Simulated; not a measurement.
A first try at a comparison of dispersion corrections of C3H7NO, SMILES C=C(N)OC, using the program, Python API.

Script `disp_c3h7no.py`:
```python
# -*- coding: utf-8 -*-
"""Dispersion corrections for C3H7NO."""

import dft as az
from ase import Atoms


def main():
    atoms = Atoms(["C", "C", "N", "O", "C", "H", "H", "H", "H", "H", "H", "H"], positions=[
        (-0.628, 0.144, -1.1748),
        (-0.3639, -0.5393, -0.1061),
        (-0.8557, -1.8115, 0.048),
        (0.5198, -0.1173, 0.9212),
        (0.94, 1.1985, 0.8883),
        (-1.3309, -0.2, -1.9529),
        (-0.2948, 1.2002, -1.345),
        (-0.9497, -2.2858, -0.8173),
        (-0.2121, -2.3098, 0.737),
        (1.5327, 1.3595, 1.8365),
        (1.5844, 1.3694, 0.0662),
        (0.1351, 1.9369, 0.9329),
    ])
    system = az.Crystal.molecule_from_ase(atoms)

    job = system.calculation().basis("def2-SVP")
    for name in ["revpbe", "pbe"]:
        for correction in ("d3bj", "d4"):
            rep = job.functional(name, dispersion=correction).run(threads=1, pin="off").report
            print(f"{name:8s} {correction:5s} total {rep['free_energy_ev']:.5f} eV, of which dispersion {1000 * rep['dispersion']['energy']['ev']:.2f} meV")


if __name__ == "__main__":
    main()
```

`python disp_c3h7no.py` gives:
```text
Traceback (most recent call last):
  File "disp_c3h7no.py", line 33, in <module>
    main()
    ~~~~^^
  File "disp_c3h7no.py", line 25, in main
    job = system.calculation().basis("def2-SVP")
  ...
dft.errors.InputError: .basis: cutoff (an energy: a number in eV, or e.g. 30 * az.Ry) is a number, got 'def2-SVP'
```
(Library frames cut from the traceback.)

Why does it end like this?

The fault: the basis name must go under gaussian=. Mended:

```diff
--- before
+++ after
@@ -24,3 +24,3 @@
 
-    job = system.calculation().basis("def2-SVP")
+    job = system.calculation().basis(gaussian="def2-SVP")
     for name in ["revpbe", "pbe"]:
```

After the fix:

`python disp_c3h7no.py` gives:
```text
revpbe   d3bj  total -6754.43264 eV, of which dispersion -570.13 meV
revpbe   d4    total -6754.59973 eV, of which dispersion -737.22 meV
pbe      d3bj  total -6747.82381 eV, of which dispersion -217.71 meV
pbe      d4    total -6747.81140 eV, of which dispersion -205.30 meV
```

Total energies depend on the basis set; only differences at equal settings carry meaning. The geometry is a force-field or estimated start, not a minimum of this method, and the basis set is short of its limit. D4 holds the three-body term, and d3bj doesn't. 
